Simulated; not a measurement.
We consider antifluorite Na₂Se, described by PBE-D3(BJ) (plane waves, PAW).

Run with plane-wave cutoff 520 eV, 8×8×8 k mesh, Fermi–Dirac smearing 0.01 eV, scalar-relativistic PAW data made under PBE.

On both sides of the equilibrium volume: at 24.651 Å³/atom the pressure is 0.57 GPa and the direct gap at Γ 2.246 eV; at 25.658 Å³/atom they are -0.52 GPa and 2.131 eV. The fitted bulk modulus is 27.3 GPa.

Problem. Work out the volume deformation potential of this gap and its pressure coefficient, in two ways.

Solution. a_V = dE_g/d ln V = (2.131 − 2.246)/ln(25.658/24.651) = -2.87 eV. Since dP = −B d ln V, dE_g/dP = −a_V/B = 105 meV/GPa. Straight from the pressures: (2.246 − 2.131)/(0.57 − (-0.52)) = 106 meV/GPa. At this level and over this range the gap at Γ widens under pressure.

Spin–orbit coupling is not included.
